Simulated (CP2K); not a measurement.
# C4H9ClO (2-chloroethyl ethyl ether) at PM6

Aim: the vertical singlet–triplet gap of C4H9ClO (2-chloroethyl ethyl ether) at PM6, from 2 runs. 

The results are computed with CP2K 2026.2.

4 further runs of the same task are left out: 4 set aside as unsound or not needed.

## Step 1: The structure to begin with

C4H9ClO has 15 atoms, charge 0, and is taken as a singlet. SMILES: `CCOCCCl`. Geometry: relaxed at GFN2-xTB. This is one conformer, not always the lowest.

Bond lengths: C1–C2 1.521 Å, C2–O3 1.416 Å, O3–C4 1.401 Å, C4–C5 1.531 Å, C5–Cl6 1.777 Å, C1–H7 1.086 Å, C1–H8 1.086 Å, C1–H9 1.086 Å, C2–H10 1.100 Å, C2–H11 1.101 Å, C4–H12 1.100 Å, C4–H13 1.094 Å, C5–H14 1.090 Å, C5–H15 1.090 Å. Some angles: C1–C2–O3 108.1°, C2–O3–C4 115.4°, O3–C4–C5 112.6°, C4–C5–Cl6 109.7°, C1–C2–H10 109.9°, C1–C2–H11 110.4°, O3–C2–H10 110.6°, O3–C2–H11 109.6°, C2–C1–H7 109.8°, C2–C1–H8 109.9°.

## Step 2: Energy and forces at PM6

Contents of run.inp:

```
&GLOBAL
  PROJECT run
  RUN_TYPE ENERGY_FORCE
  PRINT_LEVEL MEDIUM
&END
&FORCE_EVAL
  METHOD QUICKSTEP
  &DFT
    CHARGE 0
    MULTIPLICITY 1
    &QS
      METHOD PM6
      EPS_DEFAULT 1.0E-10
      &SE
        &COULOMB
          CUTOFF [angstrom] 50
          RC_RANGE [angstrom] 0
        &END
        &EXCHANGE
          CUTOFF [angstrom] 50
          RC_RANGE [angstrom] 0
        &END
      &END
    &END
    &POISSON
      PERIODIC NONE
      POISSON_SOLVER ANALYTIC
    &END
    &SCF
      SCF_GUESS ATOMIC
      EPS_SCF 1.0E-06
      MAX_SCF 150
      ADDED_MOS 4
      &DIAGONALIZATION
        ALGORITHM STANDARD
      &END
      &MIXING
        METHOD DIRECT_P_MIXING
        ALPHA 0.4
      &END
    &END
    &PRINT
      &MOMENTS
        PERIODIC F
        REFERENCE COM
        MAX_MOMENT 1
      &END
      &MO ON
        ENERGIES T
        OCCUPATION_NUMBERS T
        NDIGITS 6
        &EACH
          QS_SCF 0
        &END
        ADD_LAST NUMERIC
      &END
      &HIRSHFELD OFF
      &END
    &END
  &END
  &SUBSYS
    &CELL
      ABC [angstrom] 13.3 16.5 12.8
      PERIODIC NONE
    &END
    &COORD
      UNIT bohr
      C      0.8779290    -4.4741534    -0.2375575
      C      1.1437756    -1.6395075     0.1510458
      O     -0.8869430    -0.4336921    -1.1060189
      C     -0.7143921     2.2036852    -1.2717101
      C     -1.3652137     3.5208999     1.2207253
      Cl    -1.4635551     6.8446069     0.7524700
      H     -0.9107346    -5.1161311     0.5387231
      H      0.9118873    -4.9103588    -2.2434451
      H      2.4163739    -5.4593999     0.6983861
      H      1.1142014    -1.1978029     2.1813109
      H      2.9495034    -0.9665382    -0.6330394
      H      1.1828174     2.7860610    -1.8926552
      H     -2.0860498     2.7596238    -2.7139113
      H      0.0517029     3.1595465     2.6711846
      H     -3.2213027     2.9231418     1.8844727
    &END
    &TOPOLOGY
      &CENTER_COORDINATES
      &END
    &END
  &END
  &PRINT
    &FORCES ON
    &END
  &END
&END
```

Launch:

```sh
$ OMP_NUM_THREADS=1 cp2k.psmp -i run.inp -o run.out
```

Standard output:

```text
CP2K| version string:                                       CP2K version 2026.2
 CP2K| Input file name                                                   run.inp

 GLOBAL| Basis set file name                                           BASIS_SET
 GLOBAL| Potential file name                                           POTENTIAL
 GLOBAL| Coordinate file name                                      __STD_INPUT__
 GLOBAL| Method name                                                        CP2K
 GLOBAL| Project name                                                        run
 GLOBAL| Run type                                                   ENERGY_FORCE
 GLOBAL| FFT library                                                       FFTW3
 GLOBAL| Diagonalization library                                       ScaLAPACK
 GLOBAL| Global print level                                               MEDIUM
 GLOBAL| Total number of message passing processes                             1
 GLOBAL| Number of threads for this process                                    1
 GLOBAL| CPU model name                                                  UNKNOWN

 CELL| Volume [angstrom^3]:                                          2808.960000
 CELL| Vector a [angstrom]:      13.300     0.000     0.000   |a| =    13.300000
 CELL| Vector b [angstrom]:       0.000    16.500     0.000   |b| =    16.500000
 CELL| Vector c [angstrom]:       0.000     0.000    12.800   |c| =    12.800000
 CELL| Angle (b,c), alpha [degree]:                                    90.000000
 CELL| Angle (a,c), beta  [degree]:                                    90.000000
 CELL| Angle (a,b), gamma [degree]:                                    90.000000
 CELL| Numerically orthorhombic:                                             YES
 CELL| Periodicity                                                          NONE

 GENERATE|  Preliminary Number of Bonds generated:                             0
 GENERATE|  Achieved consistency in connectivity generation.

                                   2008 - 2015

 SEMIEMPIRICAL|                             Coulomb Integral cutoff/taper values
 SEMIEMPIRICAL| Cutoff [a.u.]                                             94.486
 SEMIEMPIRICAL| Taper  [a.u.]                                             94.486
 SEMIEMPIRICAL| Range  [a.u.]                                              0.000

 SEMIEMPIRICAL|                            Exchange Integral cutoff/taper values
 SEMIEMPIRICAL| Cutoff [a.u.]                                             94.486
 SEMIEMPIRICAL| Taper  [a.u.]                                             94.486
 SEMIEMPIRICAL| Range  [a.u.]                                              0.000

 ATOMIC KIND INFORMATION

  1. Atomic kind: C                                     Number of atoms:       4

     Orbital Basis Set                                             Carbon_STO-6G

       Number of orbital shell sets:                                           2
       Number of orbital shells:                                               2
       Number of primitive Cartesian functions:                               12
       Number of Cartesian basis functions:                                    4
       Number of spherical basis functions:                                    4
       Norm type:                                                              2

     AE Potential information for                                         Carbon
       Gaussian exponent of the core charge distribution:               3.373250
       Electronic configuration (s p d ...):                       2   2   0   0

  2. Atomic kind: O                                     Number of atoms:       1

     Orbital Basis Set                                             Oxygen_STO-6G

       Number of orbital shell sets:                                           2
       Number of orbital shells:                                               2
       Number of primitive Cartesian functions:                               12
       Number of Cartesian basis functions:                                    4
       Number of spherical basis functions:                                    4
       Norm type:                                                              2

     AE Potential information for                                         Oxygen
       Gaussian exponent of the core charge distribution:               3.753049
       Electronic configuration (s p d ...):                       2   4   0   0

  3. Atomic kind: Cl                                    Number of atoms:       1

     Orbital Basis Set                                           Chlorine_STO-6G

       Number of orbital shell sets:                                           3
       Number of orbital shells:                                               3
       Number of primitive Cartesian functions:                               18
       Number of Cartesian basis functions:                                   10
       Number of spherical basis functions:                                    9
       Norm type:                                                              2

     AE Potential information for                                       Chlorine
       Gaussian exponent of the core charge distribution:               2.040608
       Electronic configuration (s p d ...):                       2   5   0   0

  4. Atomic kind: H                                     Number of atoms:       9

     Orbital Basis Set                                           Hydrogen_STO-6G

       Number of orbital shell sets:                                           1
       Number of orbital shells:                                               1
       Number of primitive Cartesian functions:                                6
       Number of Cartesian basis functions:                                    1
       Number of spherical basis functions:                                    1
       Norm type:                                                              2

     AE Potential information for                                       Hydrogen
       Gaussian exponent of the core charge distribution:              12.500000
       Electronic configuration (s p d ...):                       1   0   0   0

 MOLECULE KIND INFORMATION

 All atoms are their own molecule, skipping detailed information

 TOTAL NUMBERS AND MAXIMUM NUMBERS

  Total number of            - Atomic kinds:                                   4
                             - Atoms:                                         15
                             - Shell sets:                                    22
                             - Shells:                                        22
                             - Primitive Cartesian functions:                132
                             - Cartesian basis functions:                     39
                             - Spherical basis functions:                     38

  Maximum angular momentum of the orbital basis functions:                     2

 MODULE QUICKSTEP: ATOMIC COORDINATES IN ANGSTROM

   Atom Kind Element         X             Y             Z       Z(eff)     Mass
      1    1 C     6      7.186495      5.515870      6.285595   4.0000  12.0107
      2    1 C     6      7.327175      7.015900      6.491235   4.0000  12.0107
      3    2 O     8      6.252565      7.653990      5.826025   6.0000  15.9994
      4    1 C     6      6.343875      9.049630      5.738345   4.0000  12.0107
      5    1 C     6      5.999475      9.746670      7.057285   4.0000  12.0107
      6    3 Cl   17      5.947435     11.505500      6.809495   7.0000  35.4530
[... 7 lines of this table left out ...]
     14    4 H     1      6.749275      9.555450      7.824835   1.0000   1.0079
     15    4 H     1      5.017275      9.430350      7.408525   1.0000   1.0079

 SCF PARAMETERS         Density guess:                                    ATOMIC
                        --------------------------------------------------------
                        max_scf:                                             150
                        max_scf_history:                                       0
                        max_diis:                                              4
                        --------------------------------------------------------
                        eps_scf:                                        1.00E-06
                        eps_scf_history:                                0.00E+00
                        eps_diis:                                       1.00E-01
                        eps_eigval:                                     1.00E-05
                        --------------------------------------------------------
                        level_shift [a.u.]:                             0.000000
                        added MOs                                         4    0
                        --------------------------------------------------------
                        Mixing method:                           DIRECT_P_MIXING
                        --------------------------------------------------------
                        No outer SCF

 PW_GRID| Information for grid number                                          1
 PW_GRID| Cutoff [a.u.]                                                      1.0
 PW_GRID| spherical cutoff:                                                   NO
 PW_GRID|   Bounds   1             -6       5                Points:          12
 PW_GRID|   Bounds   2             -7       7                Points:          15
 PW_GRID|   Bounds   3             -6       5                Points:          12
 PW_GRID| Volume element (a.u.^3)   8.776         Volume (a.u.^3)     18955.8019
 PW_GRID| Grid span                                                    FULLSPACE

 POISSON| Solver                                                        ANALYTIC
 POISSON| Periodicity                                                       NONE

 Extrapolation method: initial_guess

 Number of electrons:                                                         38
 Number of occupied orbitals:                                                 19
 Number of molecular orbitals:                                                23

 Number of orbital functions:                                                 38
 Number of independent orbital functions:                                     38

 SCF WAVEFUNCTION OPTIMIZATION

  Step     Update method      Time    Convergence         Total energy    Change
  ------------------------------------------------------------------------------
     1 P_Mix/Diag. 0.40E+00    0.0     0.82405770       -33.3060821635 -3.33E+01
     2 P_Mix/Diag. 0.40E+00    0.0     0.51072967       -36.3559288314 -3.05E+00
     3 P_Mix/Diag. 0.40E+00    0.0     0.32088155       -38.5993620261 -2.24E+00
     4 P_Mix/Diag. 0.40E+00    0.0     0.20023275       -40.0991371984 -1.50E+00
     5 P_Mix/Diag. 0.40E+00    0.0     0.12468245       -41.0561924998 -9.57E-01
     6 P_Mix/Diag. 0.40E+00    0.0     0.08688236       -41.6518611625 -5.96E-01
     7 DIIS/Diag.  0.71E-02    0.0     0.10633271       -42.0174103104 -3.66E-01
     8 P_Mix/Diag. 0.40E+00    0.0     0.00151104       -42.5795002021 -5.62E-01
     9 DIIS/Diag.  0.15E-03    0.0     0.00180371       -42.5795024098 -2.21E-06
    10 DIIS/Diag.  0.24E-03    0.0     0.00027927       -42.5795089752 -6.57E-06
    11 DIIS/Diag.  0.26E-03    0.0     0.00073505       -42.5795085256  4.50E-07
    12 DIIS/Diag.  0.40E-03    0.0     0.00013355       -42.5795067623  1.76E-06
    13 DIIS/Diag.  0.38E-03    0.0     0.00194998       -42.5795071498 -3.88E-07
    14 DIIS/Diag.  0.66E-04    0.0     0.00017643       -42.5795101552 -3.01E-06
    15 DIIS/Diag.  0.10E-04    0.0     0.00003365       -42.5795101844 -2.93E-08
    16 DIIS/Diag.  0.52E-06    0.0     0.00000083       -42.5795101850 -5.58E-10

  *** SCF run converged in    16 steps ***

  Core-core repulsion energy [eV]:                           3362.27755178850612
  Core Hamiltonian energy [eV]:                             -1863.81318561155649
  Two-electron integral energy [eV]:                        -5314.22352449019036
  Electronic energy [eV]:                                   -4520.92494785665076

  Total energy [eV]:                                        -1158.64739606814510

  Atomic reference energy [eV]:                              1155.88155592806879
  Heat of formation [kcal/mol]:                               -63.78179389903727

 MO| EIGENVALUES AND OCCUPATION NUMBERS
 MO|
 MO|  Index      Eigenvalue [a.u.]        Eigenvalue [eV]             Occupation
 MO|      1              -1.128927             -30.719674               2.000000
 MO|      2              -1.039324             -28.281434               2.000000
 MO|      3              -0.998694             -27.175839               2.000000
 MO|      4              -0.927774             -25.246021               2.000000
 MO|      5              -0.833764             -22.687874               2.000000
 MO|      6              -0.796775             -21.681359               2.000000
[... 15 lines of this table left out ...]
 MO|     22               0.117878               3.207632               0.000000
 MO|     23               0.131734               3.584669               0.000000
 MO| Sum:                                                              38.000000
 MO| E(Fermi):           -0.370993 a.u.        -10.095237 eV
 MO| Band gap:            0.393467 a.u.         10.706780 eV

 POPULATION ANALYSIS

  # Atom   Element   Kind        Atomic population                    Net charge
       1      C         1                 4.489853                     -0.489853
       2      C         1                 3.973739                      0.026261
       4      C         1                 4.006423                     -0.006423
       5      C         1                 4.256018                     -0.256018
       3      O         2                 6.438848                     -0.438848
       6      Cl        3                 7.150409                     -0.150409
[... 7 lines of this table left out ...]
      14      H         4                 0.840305                      0.159695
      15      H         4                 0.827611                      0.172389
 # Total charge                          38.000000                     -0.000000

 SE_DIPOLE| Dipole type                                             non-periodic
 SE_DIPOLE| Moment [a.u.]          -0.59234801       0.55617116      -0.29530345
 SE_DIPOLE| Moment [Debye]         -1.50559831       1.41364594      -0.75058643
 SE_DIPOLE| Derivative [a.u.]       0.00000000       0.00000000       0.00000000

 ENERGY| Total FORCE_EVAL ( QS ) energy [hartree]            -42.579510185002022

 FORCES| Atomic forces [hartree/bohr]
 FORCES|   Atom     x               y               z               |f|
 FORCES|      1 -2.95205814E-03  9.14258667E-03 -1.36689524E-03   9.70411979E-03
 FORCES|      2  2.47522087E-02 -8.74423389E-03  1.36783615E-02   2.96011999E-02
 FORCES|      3 -2.42028435E-02 -1.26821161E-02 -7.97725626E-03   2.84648962E-02
 FORCES|      4  8.14706170E-03  2.55205843E-02  1.13059720E-03   2.68133006E-02
 FORCES|      5  8.70842132E-04 -2.14112980E-03 -1.07334705E-03   2.54850480E-03
 FORCES|      6  2.70367569E-04  5.01483031E-03 -3.14134005E-03   5.92365081E-03
[... 8 lines of this table left out ...]
 FORCES|     15 -7.40151106E-03 -3.61191380E-03  5.10009321E-03   9.68706550E-03
 FORCES| Sum    -5.27355937E-16 -6.74373751E-16  1.24379673E-15
 FORCES| Total atomic force                                       1.50993859E-15

 MEMORY| Estimated peak process memory [MiB]                                 139

 -------------------------------------------------------------------------------
 ----                             MULTIGRID INFO                            ----
 -------------------------------------------------------------------------------
 total grid count     :          2352              cutoff [a.u.]            1.00

 -------------------------------------------------------------------------------
 -                                                                             -
 -                                T I M I N G                                  -
 -                                                                             -
 -------------------------------------------------------------------------------
 SUBROUTINE                       CALLS  ASD         SELF TIME        TOTAL TIME
                                MAXIMUM       AVERAGE  MAXIMUM  AVERAGE  MAXIMUM
 CP2K                                 1  1.0    0.005    0.005    0.071    0.071
 qs_forces                            1  2.0    0.000    0.000    0.058    0.058
 qs_energies                          1  3.0    0.000    0.000    0.053    0.053
 scf_env_do_scf                       1  4.0    0.000    0.000    0.049    0.049
 scf_env_do_scf_inner_loop           16  5.0    0.001    0.001    0.049    0.049
 qs_scf_new_mos                      16  6.0    0.000    0.000    0.032    0.032
 calculate_dm_sparse                 16  7.0    0.000    0.000    0.018    0.018
 cp_dbcsr_plus_fm_fm_t               16  8.0    0.000    0.000    0.018    0.018
 rebuild_ks_matrix                   17  6.8    0.000    0.000    0.015    0.015
 build_se_fock_matrix                17  7.8    0.000    0.000    0.015    0.015
 dbcsr_multiply_generic              16  9.0    0.001    0.001    0.014    0.014
 qs_ks_update_qs_env                 16  6.0    0.000    0.000    0.013    0.013
 build_fock_matrix_coulomb           17  8.8    0.005    0.005    0.009    0.009
 make_m2s                            32 10.0    0.000    0.000    0.006    0.006
 qs_init_subsys                       1  2.0    0.001    0.001    0.006    0.006
 -------------------------------------------------------------------------------

 -------------------------------------------------------------------------------
```

Wall time 0.52 s (1 thread of Arm Neoverse N1, shared host); peak memory 0.14 GiB.

[end of part 1 of 2]
